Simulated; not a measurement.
in.yaml

```yaml
crystal:
  periodic: [false, false, false]
  atoms:
    - {symbol: Ga, position_ang: [0.000000, -0.125869, -1.528739]}
    - {symbol: Be, position_ang: [0.000000, -0.175869, -1.828739]}
    - {symbol: H, position_ang: [0.000000, 1.206611, -1.177204]}
basis:
  gaussian: {orbitals: cc-pVTZ}
correlation: {active_space: {ras: {orbitals: [3, 0, 69], electrons: 6, max_holes: 2, max_particles: 2}, fixed_orbitals: true}}
scf: {lower_state_search: light}
```

```sh
$ dft run in.yaml --threads 1 --pin off --events-out ev --progress --plain --max-ram 2393MiB
```

Task: One thing in this input was set wrong on purpose, beside settings that are merely unusual. What is the gravest fault, and what does the program do?

Result: Atoms on top of each other. How the run ends: converged.
```
537 factors; integrals over basis functions are off by at most 1.0e-3 eV
mean field evaluation 1: about -51679.6392 eV, gradient 9.8e1 eV
mean field evaluation 2: about -51680.4949 eV, gradient 1.0e2 eV
mean field evaluation 4: about -51686.5495 eV, gradient 3.8e0 eV
mean field evaluation 8: about -51686.5781 eV, gradient 8.1e-2 eV
a density is far from that of the atoms, so the factors are made again for it
683 factors; integrals over basis functions are off by at most 9.0e-4 eV
mean field evaluation 16: about -51686.5748 eV, gradient 3.8e0 eV
mean field evaluation 32: about -51686.5829 eV, gradient 2.1e-3 eV
mean field -51686.58285918 eV, -1899.4468856508 hartree, gradient 2.0e-6 eV, S^2 0.000000; 1 other end points of the search recorded, 0 dependent functions left out
reference -51686.58285918 eV, -1899.4468856508 hartree; 18, 18 occupied and 69, 69 virtual orbitals, 683 factors
state -51690.00673640 eV, -1899.5727108176 hartree
Total energy: -51690.00673640 eV, -1899.5727108176 hartree
```

Time and hardware: the run behind this (3 atoms in its input) took 3.1 s on one thread of Arm Neoverse V2. The host was shared with other jobs. The program was a development build.
